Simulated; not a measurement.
Chalcopyrite ZnSnAs₂ was calculated with revPBE (plane waves, PAW).

Run with plane-wave cutoff 520 eV, scalar-relativistic PAW data made under PBE.

Computed at the level's own relaxed cell.

**Question.** Estimate the equilibrium volume per atom, equilibrium lattice constant a and c axis length that the calculation returns.

**Answer.** 
- equilibrium volume per atom = 26.91 Å³/atom
- equilibrium lattice constant a = 5.985 Å
- c axis length = 12.018 Å

Note: the volume lies 7 % above that of the published cell; the bulk modulus comes from volumes at which shape and atoms were relaxed.

Spin–orbit coupling is not included.

Static lattice: no zero-point or thermal effects.

Cost on a shared machine: very roughly 40 core-minutes.
